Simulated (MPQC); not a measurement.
**BH2SF (SMILES FBS), step by step**

Wanted: a series of 10 runs (SVWN5/6-31G*, USVWN5/6-31G*, MP2/def2-SVP, ZAPT2/def2-SVP) of BFH2S. The setting varied is the integration grid, frozen virtual. 

The results are computed with MPQC 2.3.1.

10 further runs of the same task are left out: 1 that didn't finish, 9 set aside as unsound or not needed.

### 1 The system as given

BH2SF: 5 atoms, total charge 0, spin state singlet. As SMILES, `FBS`. The coordinates come from a PBE0-D4/def2-TZVP relaxation. This is one conformer, not always the lowest.

Bond lengths: F1–B2 1.322 Å, B2–S3 1.794 Å, B2–H4 1.194 Å, S3–H5 1.342 Å. Angles: F1–B2–S3 117.9°, F1–B2–H4 119.5°, S3–B2–H4 122.6°, B2–S3–H5 94.9°.

### 2 The energy at SVWN5/6-31G(d) (spherical functions) (run 1)

run.in

```
molecule<Molecule>: (
  symmetry = c1
  unit = angstrom
  { atoms geometry } = {
    F  [ -1.119100 -0.905900 -1.069200 ]
    B  [ -0.412800 -0.339100 -0.106100 ]
    S  [ 0.972400 0.698600 -0.579400 ]
    H  [ -0.712000 -0.530900 1.033700 ]
    H  [ 1.321400 1.003700 0.679600 ]
  }
)
basis<GaussianBasisSet>: (
  name = "6-31G*"
  molecule = $:molecule
  basisdir = "."
  puream = yes
)
mpqc: (
  checkpoint = no
  savestate = no
  restart = no
  do_energy = yes
  do_gradient = no
  optimize = no
  mole<CLKS>: (
    molecule = $:molecule
    basis = $:basis
    total_charge = 0
    memory = 1000000000
    print_evals = yes
    print_npa = yes
    maxiter = 70
    value_accuracy = 1e-08
    functional<StdDenFunctional>: ( name = "SVWN5" )
    integrator<RadialAngularIntegrator>: ( grid = coarse )
    guess_wavefunction<ExtendedHuckelWfn>: (
      molecule = $:molecule
      total_charge = 0
      multiplicity = 1
      basis<GaussianBasisSet>: (
        name = "STO-3G"
        molecule = $:molecule
      )
    )
  )
)
```

The basis set 6-31G* is read from a file made from the Basis Set Exchange's data (not shown).

Launch:

```
$ mpqc -o run.out run.in
```

Standard output:

```text
MPQC: Massively Parallel Quantum Chemistry
[...]
  CLSCF::init: total charge = 0
[...]
  nbasis = 50
[...]
  Integrated electron density error = 0.003097632071
  iter     1 energy = -469.9569828369 delta = 1.77195e-01
  Integrated electron density error = -0.000455228038
  iter     2 energy = -494.5930976233 delta = 4.43041e-01
[...]
  Integrated electron density error = -0.000210770657
  iter    18 energy = -521.8299775964 delta = 4.64264e-07
  Integrated electron density error = -0.000210770652
  iter    19 energy = -521.8299775964 delta = 1.54418e-07
  Integrated electron density error = -0.000210770622
  iter    20 energy = -521.8299775964 delta = 3.45371e-08
  Integrated electron density error = -0.000210770626
  iter    21 energy = -521.8299775964 delta = 1.19023e-08
[...]
  LUMO is    17   A =  -0.054892
  total scf energy = -521.8299775964
Value of the MolecularEnergy: -521.8299775964
[...]
        symmetry = c1
[...]
```

Run time: 5.1 s. Hardware: 1 thread of Arm Neoverse V1, shared host.

### 3 The doublet cation: a single-point energy at USVWN5/6-31G(d) (spherical functions) (run 2)

run.in: that of step 2 with these lines changed.

```diff
@@ -24,6 +24,7 @@
   optimize = no
-  mole<CLKS>: (
+  mole<UKS>: (
     molecule = $:molecule
     basis = $:basis
-    total_charge = 0
+    total_charge = 1
+    multiplicity = 2
     memory = 1000000000
@@ -37,4 +38,4 @@
       molecule = $:molecule
-      total_charge = 0
-      multiplicity = 1
+      total_charge = 1
+      multiplicity = 2
       basis<GaussianBasisSet>: (
```

The basis set 6-31G* is read from a file made from the Basis Set Exchange's data (not shown).

Launch:

```
$ mpqc -o run.out run.in
```

Standard output:

```text
MPQC: Massively Parallel Quantum Chemistry
                                   Version 2.3.1

  Using IntegralV3 by default for molecular integrals evaluation

  USCF::init: total charge = 1

  alpha = [ 16 ]
  beta  = [ 15 ]

  Molecular formula H2BFS

  The following keywords in "run.in" were ignored:
    mpqc:mole:guess_wavefunction:multiplicity

  MPQC options:
    matrixkit     = <ReplSCMatrixKit>
    restart       = no
    checkpoint    = no
    savestate     = no
    do_energy     = yes
    do_gradient   = no
    optimize      = no
    write_pdb     = no
    print_mole    = yes
    print_timings = yes

  SCF::compute: energy accuracy = 1.0000000e-08

  nuclear repulsion energy =   86.6356331878

[... 26 lines left out ...]
  iter     2 energy = -501.7898896033 delta = 1.88793e-01
[... 5 lines left out ...]
  iter     5 energy = -507.3565581783 delta = 7.25909e-02
[... 5 lines left out ...]
  iter     8 energy = -521.3833285993 delta = 1.83279e-02
[... 6 lines left out ...]
  iter    61 energy = -521.4263490565 delta = 4.73112e-05
[... 5 lines left out ...]
  iter    64 energy = -521.4263542265 delta = 4.20111e-05
  Integrated electron density error = -0.000206910403
[... 1 line left out ...]
  Integrated electron density error = -0.000206938108
[... 1 line left out ...]
  Integrated electron density error = -0.000206969458
  iter    67 energy = -521.4263609315 delta = 4.95412e-05
  Integrated electron density error = -0.000206991562
[... 1 line left out ...]
  Integrated electron density error = -0.000207016658
[... 1 line left out ...]
  Integrated electron density error = -0.000207035185
  iter    70 energy = -521.4263685812 delta = 6.06489e-05
[... 1 line left out ...]
  <S^2>exact = 0.750000
  <S^2>      = 0.751599

  total scf energy = -521.4263685812
ERROR: SC EXCEPTION RAISED:
terminate called after throwing an instance of 'sc::ToleranceExceeded'
```

It took 16 s on 1 thread of Arm Neoverse V1, shared host; peak memory 0.37 GiB.

The iterations ended before the threshold was met.

Runs 3 to 9 aren't shown in full; the table further down has their settings and results.

### 4 The doublet cation: the energy at ZAPT2/def2-SVP (frozen virtual 0) (run 10)

run.in

```
molecule<Molecule>: (
  symmetry = c1
  unit = angstrom
  { atoms geometry } = {
    F  [ -1.119100 -0.905900 -1.069200 ]
    B  [ -0.412800 -0.339100 -0.106100 ]
    S  [ 0.972400 0.698600 -0.579400 ]
    H  [ -0.712000 -0.530900 1.033700 ]
    H  [ 1.321400 1.003700 0.679600 ]
  }
)
basis<GaussianBasisSet>: (
  name = "def2-SVP"
  molecule = $:molecule
  basisdir = "."
  puream = yes
)
mpqc: (
  checkpoint = no
  savestate = no
  restart = no
  do_energy = yes
  do_gradient = no
  optimize = no
  mole<MBPT2>: (
    molecule = $:molecule
    basis = $:basis
    memory = 1000000000
    method = zapt
    nfzc = 7
    nfzv = 0
    reference<HSOSHF>: (
      molecule = $:molecule
      basis = $:basis
      total_charge = 1
      multiplicity = 2
      memory = 1000000000
      print_evals = yes
      maxiter = 70
      value_accuracy = 1e-08
      guess_wavefunction<HSOSHF>: (
        molecule = $:molecule
        total_charge = 1
        multiplicity = 2
        memory = 1000000000
        value_accuracy = 1e-3
        basis<GaussianBasisSet>: (
          name = "STO-3G"
          molecule = $:molecule
        )
        guess_wavefunction<ExtendedHuckelWfn>: (
          molecule = $:molecule
          total_charge = 1
          multiplicity = 2
          basis<GaussianBasisSet>: (
            name = "STO-3G"
            molecule = $:molecule
          )
        )
      )
    )
  )
)
```

The basis set def2-SVP is read from a file made from the Basis Set Exchange's data (not shown).

Launch:

```
$ mpqc -o run.out run.in
```

Standard output:

```text
MPQC: Massively Parallel Quantum Chemistry
[...]
      HSOSSCF::init: total charge = 1
[...]
   npass  rest  nbasis  nshell  nfuncmax  ndocc  nsocc  nvir  nfzc  nfzv
[...]
      iter     1 energy = -463.2277563984 delta = 4.61136e-01
[...]
  LUMO is    17   A =  -0.115843
  total scf energy = -522.3099995446
[...]
Value of the MolecularEnergy: -522.6865468791
[...]
        symmetry = c1
[...]
```

It took 3.9 s on 1 thread of Arm Neoverse V1, shared host.

### 5 Overview of the runs

```
run                                level  integration grid  frozen virtual  partner    energy (Eh)  HOMO energy (eV)  LUMO energy (eV)  HOMO–LUMO gap (eV)  wall time
  1   SVWN5/6-31G* (spherical functions)            coarse               –     base    -521.829978             -7.06             -1.49                5.56      5.1 s
  2  USVWN5/6-31G* (spherical functions)            coarse               –   cation  not converged                 –                 –                   –       16 s
  3   SVWN5/6-31G* (spherical functions)            medium               –     base    -521.830160             -7.06             -1.49                5.56      5.4 s
  4   SVWN5/6-31G* (spherical functions)              fine               –     base    -521.830171             -7.06             -1.49                5.56      6.9 s
  5   SVWN5/6-31G* (spherical functions)             xfine               –     base    -521.830169             -7.06             -1.49                5.56      8.4 s
  6   SVWN5/6-31G* (spherical functions)         ultrafine               –     base    -521.830168             -7.06             -1.49                5.56       14 s
  7      MP2/def2-SVP (frozen virtual 2)                 –               2     base    -523.049125            -11.03              3.25               14.28      3.6 s
  8    ZAPT2/def2-SVP (frozen virtual 2)                 –               2   cation    -522.658874                 –                 –                   –      3.9 s
  9      MP2/def2-SVP (frozen virtual 0)                 –               0     base    -523.077004            -11.03              3.25               14.28      3.6 s
 10    ZAPT2/def2-SVP (frozen virtual 0)                 –               0   cation    -522.686547                 –                 –                   –      3.9 s
```

Convergence of the total energy of singlet BH2SF with the integration grid, against the last point:

```
integration grid  from the last (mEh)  wall time
          coarse               +0.190      5.1 s
          medium               +0.008      5.4 s
            fine               -0.003      6.9 s
           xfine               -0.000      8.4 s
       ultrafine               +0.000       14 s
```

Convergence of the HOMO energy of singlet BH2SF with the integration grid, against the last point:

```
integration grid  from the last (eV)  wall time
          coarse             +0.0000      5.1 s
          medium             +0.0000      5.4 s
            fine             -0.0000      6.9 s
           xfine             +0.0000      8.4 s
       ultrafine             +0.0000       14 s
```

### 6 Summary of results

| quantity | value |
| --- | --- |
| doublet cation, run 10: total energy | -522.68655 Eh |
| doublet cation, run 10: correlation energy (7 core orbitals frozen) | -376.5 mEh |

What this shows: For the total energy of singlet BH2SF to stay within 0.1 mEh of the last point, medium is the first point of the series from which all later ones do (5.4 s against 14 s). All runs together took 71 s, the longest 16 s. 1 of the 10 runs did not end normally.
